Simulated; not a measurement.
How far each method lies from RCCSDT(Q) for C4H6, singlet

Geometry: MP2(full)/6-31G*, from the G2/97 set.

```xyz
10

C     0.0000    0.0000    0.3050
C     0.0000   -0.7679   -0.9421
C     0.0000    0.7679   -0.9421
C     0.0000    0.0000    1.6300
H    -0.9128   -1.2718   -1.2493
H     0.9128   -1.2718   -1.2493
H     0.9128    1.2718   -1.2493
H    -0.9128    1.2718   -1.2493
H     0.0000   -0.9269    2.1956
H     0.0000    0.9269    2.1956
```

Basis 6-31G* (Cartesian d functions). Only valence electrons are correlated (noble-gas cores frozen), which leaves 22 electrons in 68 orbitals. R marks a restricted (for open shells ROHF) determinant. Active spaces: frontier = (8e, 8o) about the gap.

Full CI isn't at hand for all of this; RCCSDT(Q) serves as the reference, and is uncertain by about the last step of the cluster series.

```
UHF ⟨S²⟩                          : 0.000
T1 diagnostic (RCCSD)             : 0.0102
largest doubles amplitude (RCCSD) : 0.115
```

```csv
level,E − E(RHF) (eV)
RMP2,-13.8827
RCCSD,-14.9738
RCCSD(T),-15.5180
```

(1) Estimate how far RCCSDT(Q) in 6-31G* lies from RCCSD(T). The table doesn't fix it; the size of (T) and the diagnostics are the guide.

(1) RCCSDT(Q) in 6-31G* lies 1.90 mEh below RCCSD(T), which is 10 % of the (T) step (-20.00 mEh). The diagnostics are small and the rest is a small part of (T), but (T) is large here. The miss exceeds 1 kcal/mol.

The other levels:

```tsv
level	E − E(RCCSDT(Q)) (mEh)	share of correlation (%)	wall time
CISD	96.66	83.11	15 s
BCCD(T)	1.82	99.68	2.9 s
RCCSDT	1.12	99.80	–
CASSCF (frontier space)	477.68	16.52	–
NEVPT2 (frontier space)	73.66	87.13	19 s (H100)
MRCISD (frontier space)	67.55	88.19	–
MRCISD+Q (frontier space)	12.74	97.77	19 s (H100)
MRCISD+Q(relaxed) (frontier space)	11.83	97.93	18 s (H100)
```

The correlation energy at RCCSDT(Q), counted from RHF, is -15.570 eV. That run took 21 s on 2 threads of AMD EPYC 7R13 with a shared H100 80 GB, shared host.

Times hold each run's SCF and search for its determinant on a shared host, so for small cases they say little of a method's own cost; rows without a card ran on 1 thread of AMD EPYC 7R13.

Atomization energy (electronic, same basis, no zero-point term; atoms at the same level, unrestricted beside the R rows where the molecule is a closed shell, with restricted open-shell steps beyond CCSDT(Q)) at RCCSDT(Q): 3825.7 kJ/mol. Errors of other levels:

| level | error (kJ/mol) |
| --- | --- |
| RHF | -744.3 |
| RMP2 | 47.9 |
| CISD | -236.4 |
| RCCSD | -44.6 |
| RCCSD(T) | -1.9 |
| BCCD(T) | -0.9 |
| RCCSDT | -2.8 |

This basis is far from its limit, so the value isn't to be set against a measured one. Truncated CI isn't size-consistent, which counts against it in atomization.
